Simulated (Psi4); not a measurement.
# BSiH3 (SMILES B[SiH]) at U-wB97X-V/cc-pVTZ

What is the vertical ionisation energy of BSiH3 at U-wB97X-V/cc-pVTZ? 

The calculation is run with Psi4 1.11.

1 further run of the same task is left out (set aside as unsound or not needed).

## (1) Starting point

BSiH3 has 5 atoms, charge 0, and is taken as a triplet. As SMILES, `B[SiH]`. The coordinates come from a GFN2-xTB relaxation.

Bond lengths: B1–Si2 1.878 Å, B1–H3 1.179 Å, B1–H4 1.176 Å, Si2–H5 1.476 Å. Angles: B1–Si2–H5 134.9°, Si2–B1–H3 120.6°, Si2–B1–H4 121.0°, H3–B1–H4 118.4°.

## (2) A single-point energy at U-wB97X-V/cc-pVTZ

The input, calc.in:

```
memory 1.6 GB

molecule {
  0 3
  B     -0.206730    -0.708170     0.126670
  Si     0.760780     0.829450    -0.350440
  H     -1.303690    -0.620750     0.549520
  H      0.263590    -1.779740     0.010050
  H      0.486040     2.279200    -0.335800
  units angstrom
  symmetry c1
  no_reorient
  no_com
}

set basis cc-pVTZ
set reference uks
set puream true
set e_convergence 1e-09
set d_convergence 1e-08
set scf_type pk
set dft_radial_points 99
set dft_spherical_points 590
set maxiter 200

energy_value, wavefunction = energy('wb97x-v', return_wfn=True)
```

Launch:

```
$ psi4 calc.in calc.out -n 1
```

calc.out:

```text
[...]
  Running in c1 symmetry.
[...]
  Nuclear repulsion =   36.160537721189336
[...]
  Multiplicity = 3
[...]
  Nalpha       = 12
  Nbeta        = 10
[...]
    Number of basis functions: 106
[...]
   @UKS iter   1:  -315.89927349741322   -6.63239e-01   3.11307e-03 DIIS/ADIIS
[...]
   @UKS iter  13:  -315.97792081681786   -8.69704e-12   5.28264e-09 DIIS
[...]
   @S^2 Observed:                2.002818911E+00
[...]
    Orbital Energies [Eh]
    ---------------------
    Alpha Occupied:
       1A    -66.168590     2A     -6.851965     3A     -5.407800
       4A     -3.761931     5A     -3.760230     6A     -3.752936
       7A     -0.694722     8A     -0.586954     9A     -0.472133
      10A     -0.441258    11A     -0.316926    12A     -0.316708
    Alpha Virtual:
      13A      0.028279    14A      0.102532    15A      0.147262
      16A      0.190231    17A      0.221021    18A      0.224374
      19A      0.239227    20A      0.259608    21A      0.267671
      22A      0.267816    23A      0.306625    24A      0.332622
      25A      0.346529    26A      0.372390    27A      0.404269
[...]
  @UKS Final Energy:  -315.97792081681786
   => Energetics <=
    Nuclear Repulsion Energy =             36.1605377211893355
    One-Electron Energy =                -507.1711145571719612
    Two-Electron Energy =                 173.9163581660342004
    DFT Exchange-Correlation Energy =     -18.9751801632534800
    Empirical Dispersion Energy =           0.0000000000000000
    VV10 Nonlocal Energy =                  0.0914780163840530
    Total Energy =                       -315.9779208168178570
[...]
 Multipole Moments:
 ------------------------------------------------------------------------------------
     Multipole            Electronic (a.u.)      Nuclear  (a.u.)        Total (a.u.)
 ------------------------------------------------------------------------------------
 L = 1.  Multiply by 2.5417464519 to convert [e a0] to [Debye]
 Dipole X            :        -17.0466307           17.1269847            0.0803541
 Dipole Y            :        -14.6958204           15.0236251            0.3278046
 Dipole Z            :          7.5994080           -7.6515767           -0.0521687
 Magnitude           :                                                    0.3415175
[...]
```

It took 91 s on 1 thread of Intel Xeon Platinum 8488C (Sapphire Rapids), shared host; peak memory 0.94 GiB.

## (3) The doublet cation at the same level

The input, job.json:

```json
{
  "schema_name": "qcschema_input",
  "schema_version": 1,
  "molecule": {
    "schema_name": "qcschema_molecule",
    "schema_version": 2,
    "symbols": ["B", "Si", "H", "H", "H"],
    "geometry": [-0.39066308, -1.33824735, 0.23937161, 1.43766584, 1.56743333, -0.66223562, -2.46361705, -1.17304749, 1.0384423, 0.49811291, -3.36322117, 0.01899175, 0.91848249, 4.30706378, -0.63457003],
    "molecular_charge": 1,
    "molecular_multiplicity": 2,
    "fix_symmetry": "c1"
  },
  "driver": "energy",
  "model": {
    "method": "wb97x-v",
    "basis": "cc-pVTZ"
  },
  "keywords": {
    "reference": "uks",
    "puream": true,
    "e_convergence": 1e-09,
    "d_convergence": 1e-08,
    "scf_type": "pk",
    "dft_radial_points": 99,
    "dft_spherical_points": 590,
    "maxiter": 200
  }
}
```

Launch:

```
$ psi4 --qcschema job.json -n 1 --memory 1600MB
```

stdout:

```text
[...]
  Running in c1 symmetry.
[...]
  Nuclear repulsion =   36.160537776294099
[...]
  Multiplicity = 2
[...]
  Nalpha       = 11
  Nbeta        = 10
[...]
    Number of basis functions: 106
[...]
   @UKS iter   1:  -315.54628042898742   -3.10246e-01   3.17148e-03 DIIS/ADIIS
[...]
   @UKS iter  20:  -315.65681205754663    2.65459e-11   3.82122e-09 DIIS
[...]
   @S^2 Observed:                7.544917961E-01
[...]
    Orbital Energies [Eh]
    ---------------------
    Alpha Occupied:
       1A    -66.485314     2A     -7.103705     3A     -5.719730
       4A     -4.075066     5A     -4.071914     6A     -4.062205
       7A     -0.943408     8A     -0.821623     9A     -0.696519
      10A     -0.676732    11A     -0.566822
    Alpha Virtual:
      12A     -0.322885    13A     -0.191325    14A     -0.123626
      15A     -0.059058    16A     -0.002570    17A      0.015414
      18A      0.035795    19A      0.050771    20A      0.054744
      21A      0.062259    22A      0.067956    23A      0.104809
      24A      0.124407    25A      0.134480    26A      0.150292
[...]
  @UKS Final Energy:  -315.65681205754663
   => Energetics <=
    Nuclear Repulsion Energy =             36.1605377762940989
    One-Electron Energy =                -501.0697346094680711
    Two-Electron Energy =                 168.0085425511807102
    DFT Exchange-Correlation Energy =     -18.8448740467038469
    Empirical Dispersion Energy =           0.0000000000000000
    VV10 Nonlocal Energy =                  0.0887162711504867
    Total Energy =                       -315.6568120575466310
[...]
 Multipole Moments:
 ------------------------------------------------------------------------------------
     Multipole            Electronic (a.u.)      Nuclear  (a.u.)        Total (a.u.)
 ------------------------------------------------------------------------------------
 L = 1.  Multiply by 2.5417464519 to convert [e a0] to [Debye]
 Dipole X            :          1.6066958           -1.1315862            0.4751097
 Dipole Y            :          0.6477466           -0.1045807            0.5431658
 Dipole Z            :         -0.6696158            0.4477001           -0.2219157
 Magnitude           :                                                    0.7549867
[...]
```

The result, in JSON:

```text
{
 "driver": "energy",
 "model": {
  "method": "wb97x-v",
  "basis": "cc-pVTZ"
 },
 "success": true,
 "return_result": -315.65681205754663,
 "properties": {
  "calcinfo_nbasis": 106,
  "calcinfo_nmo": 106,
  "calcinfo_nalpha": 11,
  "calcinfo_nbeta": 10,
  "calcinfo_natom": 5,
  "nuclear_repulsion_energy": 36.1605377762941,
  "return_energy": -315.65681205754663,
  "scf_one_electron_energy": -501.06973460946807,
  "scf_two_electron_energy": 168.0085425511807,
  "scf_vv10_energy": 0.08871627115048669,
  "scf_xc_energy": -18.844874046703847,
  "scf_dipole_moment": [0.4751096946986544, 0.5431658463440872, -0.22191567077491198],
  "scf_total_energy": -315.65681205754663,
  "scf_iterations": 20
 }
}
```

Run time: 2.1 min. Hardware: 1 thread of Intel Xeon Platinum 8488C (Sapphire Rapids), shared host; peak memory 0.94 GiB.

## (4) What came out

Level: U-wB97X-V/cc-pVTZ.

```
                                          quantity          value
                       triplet BSiH3: total energy  -315.97792 Eh
                      triplet BSiH3: dipole moment         0.87 D
 triplet BSiH3: HOMO energy (highest over α and β)       -8.62 eV
  triplet BSiH3: LUMO energy (lowest over α and β)       -1.39 eV
                               triplet BSiH3: ⟨S²⟩          2.003
                      doublet cation: total energy  -315.65681 Eh
doublet cation: HOMO energy (highest over α and β)      -15.42 eV
 doublet cation: LUMO energy (lowest over α and β)       -8.79 eV
                              doublet cation: ⟨S²⟩          0.754
vertical ionisation energy (to the doublet cation)       8.738 eV
```

**Reading.** The vertical ionisation energy comes to 8.74 eV (201 kcal/mol).
